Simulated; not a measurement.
## C4H5FO, SMILES O=C1CC(F)C1: a geometry optimisation, step by step

With the Python package of the program (0.2.0).

Run as a notebook:

```python
from dataclasses import dataclass
import itertools

import dft as az
from ase.data import atomic_numbers, covalent_radii
import numpy as np
from rdkit import Chem
from rdkit.Chem import AllChem


@dataclass(frozen=True)
class Settings:
    basis_set: str = "cc-pVDZ"
    functional: str = "cam_b3lyp"
```

```python
settings = Settings()
```

```python
# a force-field geometry from the SMILES
rd = Chem.AddHs(Chem.MolFromSmiles("O=C1CC(F)C1"))
AllChem.EmbedMolecule(rd, randomSeed=898)
AllChem.UFFOptimizeMolecule(rd)
system = az.Crystal.molecule()
for atom, xyz in zip(rd.GetAtoms(), rd.GetConformer().GetPositions()):
    system = system.atom(atom.GetSymbol(), xyz.round(5).tolist())
```

```python
model = system.calculation()
model = model.basis(gaussian=settings.basis_set)
model = model.functional(settings.functional)
symbols = [site.symbol for site in system.cartesian_sites]
start = np.array([site.position_ang for site in system.cartesian_sites], dtype=float)
def progress(event):
    if event["event"] == "relax_step":
        row = event["data"]
        print(f"step {row['step']:3d}  E = {row['lagrangian_ev']:.6f} eV  largest force component {row['allowed_force_max_ev_ang']:.4f} eV/A")
```

```python
report = model.relax(force_tolerance=0.02).session().plan().execute(on_event=progress).report
end = np.array(report["positions_ang"])

print(f"E = {report['free_energy_ev']:.6f} eV = {report['free_energy_ev'] / 27.211386246:.7f} Ha")
print("converged:", report["converged"], " doubts:", report["published_state_doubts"] or "none")

# pairs closer than 1.2 times the sum of covalent radii, before or after
radius = [covalent_radii[atomic_numbers[s]] for s in symbols]
span = lambda where, i, j: np.linalg.norm(where[i] - where[j])
bonded = [(i, j) for i, j in itertools.combinations(range(len(symbols)), 2) if min(span(start, i, j), span(end, i, j)) < 1.2 * (radius[i] + radius[j])]
print("pair        before    after (A)")
for i, j in bonded:
    print(f"{symbols[i]}{i}-{symbols[j]}{j}".ljust(10), f"{span(start, i, j):8.4f} {span(end, i, j):8.4f}")
```

    step   1  E = -8988.614813 eV  largest force component 3.2284 eV/A
    step   2  E = -8988.997273 eV  largest force component 0.8148 eV/A
    step   3  E = -8989.019725 eV  largest force component 0.2328 eV/A
    step   4  E = -8989.022649 eV  largest force component 0.0514 eV/A
    step   5  E = -8989.023430 eV  largest force component 0.0666 eV/A
    step   6  E = -8989.025002 eV  largest force component 0.1451 eV/A
    step   7  E = -8989.027243 eV  largest force component 0.2335 eV/A
    step   8  E = -8989.028052 eV  largest force component 0.3526 eV/A
    step   9  E = -8989.035953 eV  largest force component 0.1363 eV/A
    step  10  E = -8989.035517 eV  largest force component 0.2559 eV/A
    step  11  E = -8989.038250 eV  largest force component 0.0382 eV/A
    step  12  E = -8989.039072 eV  largest force component 0.2199 eV/A
    step  13  E = -8989.025253 eV  largest force component 0.4149 eV/A
    step  14  E = -8989.040212 eV  largest force component 0.0152 eV/A
    E = -8989.040311 eV = -330.3411384 Ha
    converged: True  doubts: none
    pair        before    after (A)
    O0-C1        1.2198   1.1964
    C1-C2        1.5176   1.5311
    C1-C5        1.5176   1.5311
    C2-C3        1.4960   1.5426
    C2-H6        1.1119   1.0977
    C2-H7        1.1121   1.1012
    C3-F4        1.3852   1.3769
    C3-C5        1.4960   1.5426
    C3-H8        1.1119   1.0994
    C5-H9        1.1121   1.1012
    C5-H10       1.1119   1.0977

```python
charges = report["charge_distribution"]
print("dipole moment", round(4.803205 * float(np.linalg.norm(charges["dipole_moment_e_ang"])), 3), "D")
print("Mulliken:", [(s, round(q, 3)) for s, q in zip(symbols, charges["mulliken_charges_e"])])
```

    dipole moment 1.454 D
    Mulliken: [('O', -0.154), ('C', -0.006), ('C', 0.013), ('C', 0.13), ('F', -0.225), ('C', 0.013), ('H', 0.049), ('H', 0.06), ('H', 0.011), ('H', 0.06), ('H', 0.049)]

Notes:
- The settings weren't tested for convergence.
- The end point is the stationary point reached from this start; no frequency run checks that it is a minimum, and the basis set is modest.
- Finished in 51 s on 1 thread of Intel(R) Xeon(R) 6975P-C (Granite Rapids), on a shared host, peak memory 0.41 GiB.

(Lines on the test bed's own set-up are left out of the output.)
